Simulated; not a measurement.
Mulliken charges of `CC1=CS1` from r2SCAN/def2-TZVPP (PBE0-D4/def2-TZVP geometry).

```csv
atom,x (Å),y (Å),z (Å),charge (e)
C1,-0.123,1.092,-0.202,-0.077
C2,0.150,-0.323,0.021,-0.013
C3,-0.150,-1.515,0.357,-0.070
S4,1.609,-1.438,-0.149,-0.223
H5,0.539,1.703,0.418,0.075
H6,-1.161,1.329,0.037,0.067
H7,0.075,1.351,-1.246,0.075
H8,-0.847,-2.254,0.707,0.168
```

Task: By hand: the dipole of these point charges (1 e Å = 4.8032 D).

Result: Σ q r = (-0.515, 0.286, 0.083) e Å, of length 0.595 e Å = 2.86 D.

Task: How does the dipole of the full density compare? (Best estimate.)

Result: The calculation gave: (-0.507, 0.334, 0.071) e Å, 2.94 D; the point charges give 0.97 times that, at 5° from its direction.

Point charges leave out the atoms' own dipoles, such as those of lone pairs, and Mulliken's split depends on the basis, so the close match here is no proof of good charges.

Wall times of runs on this molecule (8 atoms): PBE0-D4/def2-TZVPP single point, 2.1 s; PBE0-D4/def2-TZVP relaxation, 21 s; PBE0-D4/def2-TZVP vibrational analysis, 80 s. They ran on 2 threads of Arm Neoverse V2. The hosts were shared, and the program was a development build.
